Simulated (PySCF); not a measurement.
## Static response to an electric field

Species: C4H5FO.
Cartesian coordinates in Å at the PBE0-D3(BJ)/def2-SVP level; atoms count from 1:
```
atom  x, y, z in Å
O1     1.5923   -0.8643    0.4732
C2     0.6273   -0.2563   -0.3281
C3    -0.8197   -0.7514   -0.0458
C4    -1.1767    0.6893    0.2680
C5     0.0846    1.0855    0.0833
F6     0.7082    2.2456    0.1758
H7     2.4286   -0.4075    0.3347
H8     0.8882   -0.3095   -1.4045
H9    -0.8404   -1.4388    0.8133
H10   -1.3354   -1.2126   -0.9036
H11   -2.1126    1.1897    0.5184
```

Level: wB97X-D/def2-SVPD (PySCF), static field, nuclei fixed, core orbitals frozen in the response. The polarisability tensor in these axes (au):

```
x   58.17  1.45 -1.42
y    1.45 51.40  1.03
z   -1.42  1.03 41.43
```

Task: What are the eigenvalues, a third of the trace, and Δα (Δα² = ½Σ(αi − αj)² over the three pairs)?

Result: Principal values 41.17, 51.27 and 58.55 au; mean 50.33 au = 7.46 Å³ = 8.30 × 10⁻⁴⁰ C²·m²/J; Δα = 15.11 au (30 % of the mean).

Task: What is the dipole moment, and where does it point?

Result: (-0.32, -0.16, -1.05) D, 1.10 D in size, pointing from the negative to the positive side. Measured along this direction, the outermost atoms are H7 at the negative end and H10 at the positive end.

Task: What depolarisation ratio follows for Rayleigh scattering of linearly polarised light, taking the static tensor?

Result: ρ = 3Δα²/(45ᾱ² + 4Δα²) = 684.9/(113993 + 913.2) = 0.00596.

Task: Find the Langevin capture rate constant for NO+ (29.998 u) meeting this molecule (88.032 u), k = 2.342 × 10⁻⁹ cm³/s × √(α in Å³ / reduced mass in u).

Result: The reduced mass is 22.37 u, so k = 1.35 × 10⁻⁹ cm³/s. The formula leaves out the permanent dipole, which adds to the capture rate.

Task: Sum over states: ᾱ = Σ f/ω², ω in Eh. What share falls to these 10 lowest TDDFT singlets (eV, f)? 6.98, 0.1339; 7.04, 0.0100; 7.47, 0.0555; 7.81, 0.0015; 7.86, 0.0073; 8.24, 0.0593; 8.28, 0.0045; 8.64, 0.0120; 8.87, 0.0109; 8.91, 0.0271.

Result: They add up to 4.20 au, 8.3 % of the 50.33 au; the largest single term is 2.04 au, from the state at 6.98 eV. Terms in order: 2.04, 0.15, 0.74, 0.02, 0.09, 0.65, 0.05, 0.12, 0.10, 0.25 au. Higher excitations give the rest. The strengths listed sum to 0.322.

Task: Traceless (Buckingham) quadrupole moment about the centre of nuclear charge: eigenvalues?

Result: -7.93, -0.62, 8.55 D·Å. The values depend on the origin, since the dipole doesn't vanish. The electronic extent ⟨r²⟩ about the same centre is 514 bohr², a root-mean-square distance of 1.77 Å for the 46 electrons.

Isolated species at its PBE0-D3(BJ)/def2-SVP geometry (one conformer only).

The pairwise dispersion term of wB97X-D wasn't added to the energies; at a given geometry it leaves orbitals and properties as they are.

Run time: the TDDFT wB97X-D/def2-SVPD run behind this (11 atoms in its input) took 52 s of wall time on one thread (processor not recorded).
